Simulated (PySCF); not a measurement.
# `c1cn[nH]n1` (C2H3N3): proton affinities at several levels

Atom numbers as in the mapped SMILES `[cH:1]1[cH:2][n:3][nH:4][n:5]1`.

All levels share the PBE0-D3(BJ)/def2-SVP structures and the GFN2-xTB thermal terms; only the single-point energies (PySCF) change. Values are proton affinities (298 K, kJ/mol).

| level | N3 | C1 | N4 | time |
| --- | --- | --- | --- | --- |
| PBE0-D3(BJ)/def2-SV(P) | 830 | 704 | 686 | 12 s |
| M06/def2-TZVP (grid 3) | 835 | 717 | 711 | 94 s |
| BP86-D3(BJ)/def2-TZVP | 839 | 724 | 718 | 79 s |
| PBE0-D3(BJ)/ma-def2-TZVP | 840 | 717 | 714 | 48 s |
| PBE0-D3(BJ)/def2-TZVP | 841 | 719 | 715 | – |
| PBE0-D3(BJ)/def2-TZVPP | 843 | 720 | 717 | 51 s |
| B97-2/def2-TZVP | 849 | 729 | 725 | 39 s |
| PBE0-D3(BJ)/6-31G | 859 | 708 | 711 | 8.7 s |

Times are wall times for all single points of a level on 1 thread of Arm Neoverse N1, a shared host; the dash marks the run that also made the structures. BP86 ran on a slower path of this set-up, which computes the density-fitting integrals anew in every SCF cycle while the other levels store them. So the times needn't show the usual order of cost, and those levels read slower than they are.

The widest spread is that of N4: 39 kJ/mol, from 686 to 725.

Caveats: the order of C1 and N4 is undecided: the gaps lie inside the method's error (some 10 kJ/mol, one structure a species).
